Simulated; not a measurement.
Input (PBE0/STO-3G):

Input:
```yaml
crystal:
  periodic: [false, false, false]
  atoms:
    - {symbol: C, position_ang: [-0.00057004, -0.31181269, 0.74007182]}
    - {symbol: N, position_ang: [0.02938010, 0.91168497, 0.00335163]}
    - {symbol: C, position_ang: [-0.01933190, -0.30575827, -0.74234220]}
    - {symbol: H, position_ang: [-0.91576511, -0.64498574, 1.27877186]}
    - {symbol: H, position_ang: [-0.94790174, -0.63461530, -1.26041085]}
    - {symbol: H, position_ang: [0.90477721, -0.70356922, 1.25549129]}
    - {symbol: H, position_ang: [0.87264057, -0.69319879, -1.28369143]}
basis:
  gaussian:
    orbitals: STO-3G
hamiltonian:
  xc: {name: PBE0}
total_charge: -1
```

End of the output:

```
integrals: 0.01 GiB planned
266 factors; integrals over basis functions are off by at most 3.8e-5 eV
mean field: 0.06 GiB planned
mean field evaluation 1: about -3570.7260 eV, gradient 3.0e1 eV
mean field evaluation 2: about -3569.0951 eV, gradient 3.9e1 eV
mean field evaluation 4: about -3573.3380 eV, gradient 5.0e-1 eV
mean field evaluation 8: about -3573.3204 eV, gradient 2.1e-3 eV
mean field -3573.32044442 eV, -131.3171042487 hartree, gradient 3.1e-5 eV, S^2 0.000000; 0 other end points of the search recorded, 0 dependent functions left out
reference -3573.32045568 eV, -131.3171046625 hartree; 12, 12 occupied and 7, 7 virtual orbitals, 266 factors
Total energy: -3573.32045568 eV, -131.3171046625 hartree
```

It need not be the lowest isomer of its formula. Whether it binds its extra electron was not tested at this geometry.
